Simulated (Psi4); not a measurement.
# Si2H6 (Si(SiH3)H3) at UMP2/6-311++G(2d,2p) (sfX2C, density fitting, density fitting for correlation)

Aim: the vertical ionisation energy of Si2H6 (Si(SiH3)H3) at UMP2/6-311++G(2d,2p) (sfX2C, density fitting, density fitting for correlation), from 2 runs. 

Program for the calculation: Psi4 1.11.

1 further run of the same task is left out (set aside as unsound or not needed).

### Step 1. The structure to begin with

Si2H6: 8 atoms, total charge 0, spin state singlet. As SMILES, `[H][Si]([H])([H])[SiH3]`. The shape is that of a GFN2-xTB optimisation.

Bond lengths: Si1–Si2 2.306 Å, Si2–H3 1.466 Å, Si2–H4 1.466 Å, Si2–H5 1.466 Å, Si1–H6 1.466 Å, Si1–H7 1.465 Å, Si1–H8 1.466 Å. Some angles: Si1–Si2–H3 112.6°, Si1–Si2–H4 112.5°, Si1–Si2–H5 112.6°, Si2–Si1–H6 112.4°, Si2–Si1–H7 112.6°, Si2–Si1–H8 112.4°, H3–Si2–H4 106.2°, H3–Si2–H5 106.2°, H4–Si2–H5 106.2°, H6–Si1–H7 106.3°.

### Step 2. Energy and forces at UMP2/6-311++G(2d,2p) (sfX2C, density fitting, density fitting for correlation)

The input, input.json:

```json
{
 "schema_name": "qcschema_input",
 "schema_version": 1,
 "molecule": {
  "schema_name": "qcschema_molecule",
  "schema_version": 2,
  "symbols": ["Si", "Si", "H", "H", "H", "H", "H", "H"],
  "geometry": [-0.00721875, 0.01647841, -2.18029041, 0.0062361, -0.01324698, 2.17651096, 1.48893411, 2.0658297, 3.2512549, 1.07788088, -2.3466619, 3.21818469, -2.53784549, 0.2145784, 3.248477, 2.54965628, -0.01857601, -3.24447078, -1.25385218, 2.25684322, -3.22389167, -1.32377205, -2.17526374, -3.24579359],
  "molecular_charge": 0,
  "molecular_multiplicity": 1,
  "fix_symmetry": "c1"
 },
 "driver": "gradient",
 "model": {
  "method": "mp2",
  "basis": "6-311++G(2d,2p)"
 },
 "keywords": {
  "reference": "uhf",
  "scf_type": "df",
  "freeze_core": true,
  "mp2_type": "df",
  "relativistic": "x2c"
 }
}
```

On the command line:

```bash
$ psi4 --qcschema input.json -n 1 --memory 1600MB
```

stdout:

```text
[...]
  Running in c1 symmetry.
[...]
  Nuclear repulsion =   91.911215649048486
[...]
  Multiplicity = 1
[...]
  Nalpha       = 17
  Nbeta        = 17
[...]
    Number of basis functions: 130
[...]
    WARNING: The X2C and Dirac Hamiltonians have substatially different eigenvalues!
             This is probably caused by the recontraction of the basis set.
[...]
   @DF-UHF iter   1:  -582.42231011413594   -5.75324e-01   2.34686e-03 ADIIS/DIIS
[...]
    WARNING: The X2C and Dirac Hamiltonians have substatially different eigenvalues!
             This is probably caused by the recontraction of the basis set.
[...]
    WARNING: The X2C and Dirac Hamiltonians have substatially different eigenvalues!
             This is probably caused by the recontraction of the basis set.
[...]
    WARNING: The X2C and Dirac Hamiltonians have substatially different eigenvalues!
             This is probably caused by the recontraction of the basis set.
[...]
    WARNING: The X2C and Dirac Hamiltonians have substatially different eigenvalues!
             This is probably caused by the recontraction of the basis set.
[...]
    WARNING: The X2C and Dirac Hamiltonians have substatially different eigenvalues!
             This is probably caused by the recontraction of the basis set.
[...]
   @DF-UHF iter  11:  -582.48060898934568    4.54747e-13   4.95373e-11 DIIS
[...]
   @S^2 Observed:               -2.842170943E-14
[...]
    Orbital Energies [Eh]
    ---------------------
    Alpha Occupied:
       1A    -68.906349     2A    -68.906035     3A     -6.144555
       4A     -6.144228     5A     -4.224309     6A     -4.223931
       7A     -4.223922     8A     -4.223628     9A     -4.223627
      10A     -4.223414    11A     -0.765466    12A     -0.685444
      13A     -0.500180    14A     -0.500155    15A     -0.473007
      16A     -0.472958    17A     -0.418905
    Alpha Virtual:
      18A      0.047996    19A      0.057332    20A      0.076677
      21A      0.076682    22A      0.086248    23A      0.086281
      24A      0.088354    25A      0.101733    26A      0.101745
[...]
  @DF-UHF Final Energy:  -582.48060898934568
   => Energetics <=
    Nuclear Repulsion Energy =             91.8992726364844401
    One-Electron Energy =                -990.2395366401028696
    Two-Electron Energy =                 315.8596550142727892
    Total Energy =                       -582.4806089893456829
  UHF NO Occupations:
  HONO-2 :   15  A 2.0000000
  HONO-1 :   16  A 2.0000000
[...]
 Multipole Moments:
 ------------------------------------------------------------------------------------
     Multipole            Electronic (a.u.)      Nuclear  (a.u.)        Total (a.u.)
 ------------------------------------------------------------------------------------
 L = 1.  Multiply by 2.5417464519 to convert [e a0] to [Debye]
 Dipole X            :         -0.0023977            0.0017667           -0.0006309
 Dipole Y            :          0.0081307           -0.0057905            0.0023402
 Dipole Z            :         -0.0118594            0.0067542           -0.0051052
 Magnitude           :                                                    0.0056514
[...]
```

The result, in JSON:

```text
{
 "driver": "gradient",
 "model": {
  "method": "mp2",
  "basis": "6-311++G(2d,2p)"
 },
 "success": true,
 "return_result": [-0.0001293418245899224, 0.00023494533230103719, 0.01628938764569706, -0.00013790121754990765, 0.00018553121362500986, -0.01689224914737947, -0.0029720868254965046, -0.004385035253975312, 0.0019358110763635058, -0.0022547124510149544, 0.004694327902678201, 0.002035732472754146, 0.005364037154786985, -0.00045689846224832465, 0.0018844226023699104, -0.005371140373200724, 0.0001682559481176088, -0.0017518457969072563, 0.0026893604917901104, -0.004977878416677174, -0.0017446715450411487, 0.0028117850452752265, 0.0045367517361787684, -0.0017565873078567572],
 "properties": {
  "calcinfo_nbasis": 130,
  "calcinfo_nmo": 130,
  "calcinfo_nalpha": 17,
  "calcinfo_nbeta": 17,
  "calcinfo_natom": 8,
  "nuclear_repulsion_energy": 91.91121564904849,
  "return_energy": -582.7158767788908,
  "return_gradient": [-0.0001293418245899224, 0.00023494533230103719, 0.01628938764569706, -0.00013790121754990765, 0.00018553121362500986, -0.01689224914737947, -0.0029720868254965046, -0.004385035253975312, 0.0019358110763635058, -0.0022547124510149544, 0.004694327902678201, 0.002035732472754146, 0.005364037154786985, -0.00045689846224832465, 0.0018844226023699104, -0.005371140373200724, 0.0001682559481176088, -0.0017518457969072563, 0.0026893604917901104, -0.004977878416677174, -0.0017446715450411487, 0.0028117850452752265, 0.0045367517361787684, -0.0017565873078567572],
  "mp2_same_spin_correlation_energy": -0.03149165093947571,
  "mp2_opposite_spin_correlation_energy": -0.20381077752847132,
  "mp2_singles_energy": -3.376645948144058e-24,
  "mp2_doubles_energy": -0.23530242846794702,
  "mp2_correlation_energy": -0.23530242846794702,
  "mp2_total_energy": -582.7158767788908
 }
}
```

Wall time 60 s (1 thread of Intel Xeon 6975P-C (Granite Rapids), shared host); peak memory 0.32 GiB.

### Step 3. The doublet cation at the same level

The input, run.py:

```python
import psi4

psi4.set_memory(1600000000)
psi4.set_num_threads(1)
psi4.core.set_output_file('run.log', False)

mol = psi4.geometry("""
1 2
Si    -0.003820     0.008720    -1.153760
Si     0.003300    -0.007010     1.151760
H      0.787910     1.093190     1.720490
H      0.570390    -1.241800     1.702990
H     -1.342970     0.113550     1.719020
H      1.349220    -0.009830    -1.716900
H     -0.663510     1.194270    -1.706010
H     -0.700510    -1.151100    -1.717600
symmetry c1
""")

options = {'basis': '6-311++G(2d,2p)', 'reference': 'uhf', 'scf_type': 'df', 'freeze_core': True, 'mp2_type': 'df', 'relativistic': 'x2c'}
psi4.set_options(options)

energy_value, wavefunction = psi4.gradient('mp2', return_wfn=True)
print('gradient / Eh bohr^-1')
print(energy_value.np.round(6))
print(f'energy = {wavefunction.energy():.10f} Eh')
```

On the command line:

```bash
$ python run.py
```

run.log:

```text
[...]
  Running in c1 symmetry.
[...]
  Nuclear repulsion =   91.911215534472618
[...]
  Multiplicity = 2
[...]
  Nalpha       = 17
  Nbeta        = 16
[...]
    Number of basis functions: 130
[...]
    WARNING: The X2C and Dirac Hamiltonians have substatially different eigenvalues!
             This is probably caused by the recontraction of the basis set.
[...]
   @DF-UHF iter   1:  -582.02865627244660   -1.81671e-01   2.38635e-03 DIIS/ADIIS
[...]
    WARNING: The X2C and Dirac Hamiltonians have substatially different eigenvalues!
             This is probably caused by the recontraction of the basis set.
[...]
    WARNING: The X2C and Dirac Hamiltonians have substatially different eigenvalues!
             This is probably caused by the recontraction of the basis set.
[...]
    WARNING: The X2C and Dirac Hamiltonians have substatially different eigenvalues!
             This is probably caused by the recontraction of the basis set.
[...]
    WARNING: The X2C and Dirac Hamiltonians have substatially different eigenvalues!
             This is probably caused by the recontraction of the basis set.
[...]
    WARNING: The X2C and Dirac Hamiltonians have substatially different eigenvalues!
             This is probably caused by the recontraction of the basis set.
[...]
   @DF-UHF iter  18:  -582.10465228766122    1.13687e-13   7.95256e-11 DIIS
[...]
   @S^2 Observed:                7.572803658E-01
[...]
    Orbital Energies [Eh]
    ---------------------
    Alpha Occupied:
       1A    -69.175685     2A    -69.175412     3A     -6.414140
       4A     -6.413823     5A     -4.500890     6A     -4.499863
       7A     -4.490329     8A     -4.490317     9A     -4.490060
      10A     -4.490058    11A     -1.049525    12A     -0.925811
      13A     -0.734967    14A     -0.734928    15A     -0.722910
      16A     -0.701632    17A     -0.701604
    Alpha Virtual:
      18A     -0.108818    19A     -0.108772    20A     -0.094359
      21A     -0.089787    22A     -0.059621    23A     -0.059577
      24A     -0.054205    25A     -0.054203    26A     -0.052137
[...]
  @DF-UHF Final Energy:  -582.10465228766122
   => Energetics <=
    Nuclear Repulsion Energy =             91.8992725218767106
    One-Electron Energy =                -981.5326176134944944
    Two-Electron Energy =                 307.5286928039566305
    Total Energy =                       -582.1046522876611107
  UHF NO Occupations:
  HONO-2 :   15  A 1.9989568
  HONO-1 :   16  A 1.9982002
[...]
 Multipole Moments:
 ------------------------------------------------------------------------------------
     Multipole            Electronic (a.u.)      Nuclear  (a.u.)        Total (a.u.)
 ------------------------------------------------------------------------------------
 L = 1.  Multiply by 2.5417464519 to convert [e a0] to [Debye]
 Dipole X            :         -0.0026395            0.0017667           -0.0008727
 Dipole Y            :          0.0068767           -0.0057905            0.0010862
 Dipole Z            :         -0.0115534            0.0067542           -0.0047992
 Magnitude           :                                                    0.0049974
[...]
```

The script printed:

```text
gradient / Eh bohr^-1
[[ 0.000187 -0.000388  0.103478]
 [-0.000475  0.000901 -0.10401 ]
 [-0.005774 -0.008539  0.017184]
 [-0.004273  0.009045  0.017334]
 [ 0.010344 -0.001025  0.01716 ]
 [-0.010345  0.000329 -0.017059]
 [ 0.005017 -0.009169 -0.017023]
 [ 0.005319  0.008846 -0.017064]]
energy = -582.3151181379 Eh
```

Run time: 78 s. Hardware: 1 thread of Intel Xeon 6975P-C (Granite Rapids), shared host; peak memory 0.32 GiB.

### Step 4. Outcome

At UMP2/6-311++G(2d,2p) (sfX2C, density fitting, density fitting for correlation):

| quantity | value |
| --- | --- |
| singlet Si2H6: total energy | -582.71588 Eh |
| singlet Si2H6: correlation energy | -235.3 mEh |
| singlet Si2H6: largest force on an atom | 0.869 eV/Å |
| doublet cation: total energy | -582.31512 Eh |
| doublet cation: correlation energy | -210.5 mEh |
| doublet cation: ⟨S²⟩ of the reference determinant | 0.757 |
| doublet cation: largest force on an atom | 5.349 eV/Å |
| vertical ionisation energy (to the doublet cation) | 10.905 eV |

In words: The vertical ionisation energy comes to 10.91 eV (251 kcal/mol). The largest force (singlet Si2H6) is 0.87 eV/Å: the shape isn't a stationary point for this species at this level.
